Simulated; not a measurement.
Input file:

```yaml
crystal:
  periodic: [false, false, false]
  atoms:
    - {symbol: Si, position_ang: [0.000000, 0.000000, -3.447622]}
    - {symbol: Al, position_ang: [0.000000, 0.000000, 0.924378]}
    - {symbol: H, position_ang: [0.000000, 0.000000, 2.523244]}
basis:
  gaussian: {orbitals: 6-31G, fitting: {mean_field: def2-universal-jkfit}}
magnetization: {spin_polarized: false, initial_magnetization: 2}
correlation: {method: ccsd_t, electrons: all}
scf: {omitted_lower_state_checks: [cluster_reference]}
output: {forces: true}
```

```sh
$ dft run in.yaml --threads 1 --pin off --events-out ev --progress --plain --max-ram 2393MiB
```

Log:

```
these checks for a lower state are left out or cut short: cluster_reference
274 factors; integrals over basis functions are off by at most 9.9e-2 eV
mean field evaluation 1: about -14455.6165 eV, gradient 6.4e0 eV
mean field evaluation 2: about -14456.1861 eV, gradient 2.1e0 eV
mean field evaluation 4: about -14456.2506 eV, gradient 2.6e-1 eV
mean field evaluation 8: about -14456.0547 eV, gradient 4.3e-1 eV
mean field evaluation 16: about -14456.2529 eV, gradient 8.1e-2 eV
mean field evaluation 32: about -14455.6165 eV, gradient 6.4e0 eV
mean field -14456.25302989 eV, -531.2575000484 hartree, gradient 5.3e-7 eV, S^2 2.000000; 7 other end points of the search recorded, 0 dependent functions left out
reference -14456.25302989 eV, -531.2575000484 hartree; 15, 13 occupied and 13, 15 virtual orbitals, 274 factors
second order -1.38615229 eV of doubles, -0.00376916 eV of singles
cycle   1  -1.78965554 eV  change   -4.0e-1 eV  update   7.4e-2
cycle   2  -2.06295816 eV  change   -2.7e-1 eV  update   3.4e-2
cycle   3  -2.06443553 eV  change   -1.5e-3 eV  update   6.1e-3
cycle   4  -2.06540790 eV  change   -9.7e-4 eV  update   2.7e-3
cycle   5  -2.06646005 eV  change   -1.1e-3 eV  update   1.5e-3
cycle   6  -2.06610666 eV  change    3.5e-4 eV  update   9.6e-4
cycle   7  -2.06596736 eV  change    1.4e-4 eV  update   6.2e-4
cycle   8  -2.06630758 eV  change   -3.4e-4 eV  update   3.1e-4
cycle   9  -2.06625414 eV  change    5.3e-5 eV  update   1.6e-4
cycle  10  -2.06626243 eV  change   -8.3e-6 eV  update   8.8e-5
cycle  11  -2.06623491 eV  change    2.8e-5 eV  update   3.7e-5
cycle  12  -2.06624863 eV  change   -1.4e-5 eV  update   1.4e-5
cycle  13  -2.06625055 eV  change   -1.9e-6 eV  update   7.9e-6
cycle  14  -2.06624734 eV  change    3.2e-6 eV  update   5.0e-6
cycle  15  -2.06624497 eV  change    2.4e-6 eV  update   3.0e-6
cycle  16  -2.06624512 eV  change   -1.5e-7 eV  update   1.6e-6
cycle  17  -2.06624616 eV  change   -1.0e-6 eV  update   7.3e-7
cycle  18  -2.06624670 eV  change   -5.4e-7 eV  update   3.5e-7
cycle  19  -2.06624667 eV  change    2.1e-8 eV  update   2.4e-7
cycle  20  -2.06624649 eV  change    1.8e-7 eV  update   1.6e-7
cycle  21  -2.06624645 eV  change    4.7e-8 eV  update   1.0e-7
cycle  22  -2.06624652 eV  change   -7.8e-8 eV  update   7.1e-8
perturbative correction -0.02034033 eV, -0.0007474934 hartree
the calculation of the forces begins
Total energy: -14458.33961675 eV, -531.3341807009 hartree
Atom 0 at     0.000000     0.000000    -3.447622 Å, force     0.000000     0.000000     0.160229 eV/Å
Atom 1 at     0.000000     0.000000     0.924378 Å, force     0.000000     0.000000    -1.419500 eV/Å
Atom 2 at     0.000000     0.000000     2.523244 Å, force    -0.000000    -0.000000     1.259271 eV/Å
Dipole moment:    -0.000000     0.000000     0.210036 e Å
Checks for a lower state left out: cluster_reference
```

Forces (eV/Å):
```
Si   0.000  0.000  0.160
Al   0.000  0.000 -1.419
H    0.000  0.000  1.259
```

Ran on 1 thread of Arm Neoverse V1, shared host: 3.9 s wall, 0.15 GiB peak host memory.
